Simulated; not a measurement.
[Br···H···CN], doublet: transfer scan

Starting geometry:

```
atom   x (Å)   y (Å)    z (Å)
  Br  0.0000  0.0000  -2.0672
   H  0.0000  0.0000  -0.6466
   N  0.0000  0.0000   1.9369
   C  0.0000  0.0000   0.7768
```

From there H2 is moved from one fragment to the other while all else, the fragments' distance too, stays fixed; atoms are numbered as listed. Energies are in kcal/mol, counted from the starting geometry at the same level.

Basis cc-pVDZ. Only valence electrons are correlated (noble-gas cores and the filled d shells of p-block atoms frozen). Prefix R: restricted or restricted open-shell reference; prefix U: unrestricted. No spin–orbit coupling is included, and no scalar relativity.

Unrestricted rows (U) aren't spin-pure: their determinants' ⟨S²⟩ exceeds S(S+1) by up to 0.33, so they mix in states of higher spin, at the starting point too.

Full CI isn't at hand for all of this; UCCSDT(Q) serves as the reference, and is uncertain by about the last step of the cluster series. The frozen core follows each run's orbitals, which can shift R against U totals by a few meV for light atoms and by up to 0.1 eV past Ca.

```
distance Br1-H2 (Å)  UCCSDT(Q)  error RHF  error UMP2  error RCCSD  error UCCSD  error UCCSD(T)  error BCCD(T)
              1.421        0.0        0.0         0.0          0.0          0.0             0.0            0.0
              1.468       -3.5       -0.2        -1.6         -0.1         -0.2            -0.2           -0.1
              1.563      -10.8       -4.6        -6.1         -0.7         -0.8            -0.5           -0.2
              1.659      -18.3      -10.2       -10.8         -1.5         -1.6            -0.9           -0.3
              1.754      -23.2      -14.5       -14.2         -2.1         -2.2            -1.1           -0.4
```

Errors are those of relative energies. In total energy the starting point itself misses UCCSDT(Q) by: RHF 286.1, UMP2 41.7, RCCSD 12.6, UCCSD 12.6, UCCSD(T) 2.6, BCCD(T) 1.8 kcal/mol.

Spread of the error over the points with a reference, to 1.754 Å (largest less smallest): BCCD(T) 0.4, UCCSD(T) 1.1, RCCSD 2.1, UCCSD 2.2, UMP2 14.2, RHF 14.5 kcal/mol.

Time and hardware: 85 timed runs behind this (inputs of 4 atoms) took 2.6 to 51 s of wall time each (median 10 s), on 1 to 2 threads of AMD EPYC 7R13, plus one NVIDIA H100 GPU for 15 of the runs. For example: CCSDT(Q)/cc-pVDZ (10 runs), 8.5 to 11 s each on one NVIDIA H100 GPU, with 2 threads; BCCD(T)/cc-pVDZ (5 runs), 19 to 25 s each on one thread; CCSD(T)/cc-pVDZ (10 runs), 17 to 51 s each on one thread. Launch command of the longest: `dft run in.yaml --threads 1 --pin off --events-out ev --progress --plain --max-ram 2560MiB --backend cpu`. Each time covers all that its run computed. The hosts and some GPUs were shared with other jobs. The program was a development build.
